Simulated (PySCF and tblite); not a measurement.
The numbers below are computed, except where a source is named.
Molecule: C4H9N, numbered as in [CH2:1]1[CH2:2][CH2:3][NH:4][CH2:5]1; H named by carrier, a and b as here (phase angle P 252°, Å):

```
C1      -1.016   -0.587   -0.014
C2       0.397   -1.044   -0.375
C3       1.297    0.115    0.113
N4       0.429    1.256    0.418
C5      -0.881    0.935   -0.132
H1a     -1.256   -0.860    1.015
H1b     -1.777   -0.998   -0.673
H2a      0.488   -1.161   -1.455
H2b      0.662   -1.989    0.095
H3a      1.997    0.414   -0.674
H3b      1.884   -0.166    0.989
H4       0.349    1.361    1.424
H5a     -0.884    1.225   -1.189
H5b     -1.667    1.488    0.383
```

The ring 1–2–3–4–5 is held at Altona–Sundaralingam phase angles P (ν_j = ν_max cos(P + 144°(j − 2)), ν_j about the bond from ring atom j to j + 1, counted from 0) and the rest relaxed at GFN2-xTB. Energies: PBE0/pcSseg-1 + D3(BJ). Couplings: B3LYP/6-31G* with H pcJ-1, gas phase, for ¹H. (tblite 0.8, PySCF 2.14.)

One held structure gave ³J(H3a,H4) = 1.3, ³J(H4,H5a) = 7.5, ³J(H1a,H2a) = 12.9, ³J(H1b,H2b) = 0.3, ³J(H1a,H5a) = 12.0, ³J(H2b,H3a) = 0.1, ³J(H1b,H5b) = 0.1, ³J(H2a,H3b) = 11.3 Hz.

(1) At which phase angle P was it held?
A. 324°
B. 144°
C. 108°
D. 252°
E. 0°
F. 36°
G. 180°
H. 288°
I. 216°
J. 72°

Answers

(1) H. It lies 0.88 kcal/mol above the lowest point.

The calculation behind this (14 atoms in its input) took 1.9 min on one thread of AMD EPYC 9R45, with a peak memory of 0.76 GiB. The host was shared with other jobs.
